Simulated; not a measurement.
System: Co, charge 1, triplet.

Property: second ionisation energy (Co++ (quartet) against Co+ (triplet)), in eV. Radicals and triplets start from unrestricted determinants; spin-orbit coupling is neglected. The -DK rows use spin-free X2C, correlate 3s3p of the metal (1s2s2p frozen) and give its partners the cc-pVXZ-DK valence sets. CBS(X,Y): correlation extrapolated as X^-3, Hartree-Fock from the larger set. A bracket is a step between two methods taken in the basis named. The functionals are non-relativistic, so their misses hold any scalar relativity. Double hybrids freeze cores in their MP2 part. Open-shell metal atoms are single determinants, not pure terms.

Measured: 17.08 eV (NIST values in pymatgen's periodic table), between the lowest fine-structure levels.

Task: What does PBE/def2-TZVPD give here, and how do the other levels compare?

Result: PBE gives 18.01 eV, 0.93 eV above it. Errors of the others: r2SCAN/def2-TZVPD 0.44; B3LYP/def2-TZVPD 0.65; PBE0/def2-TZVPD 0.26; wB97M-V/def2-TZVPD 0.26; B2PLYP/def2-TZVPD 0.11; CCSD(T)/CBS(cc-pwCVTZ-DK,cc-pwCVQZ-DK) 0.01; CCSD(T)/CBS(cc-pwCVTZ-DK,cc-pwCVQZ-DK) + [CCSDT(Q) - CCSD(T)]/cc-pwCVTZ-DK 0.01 eV.
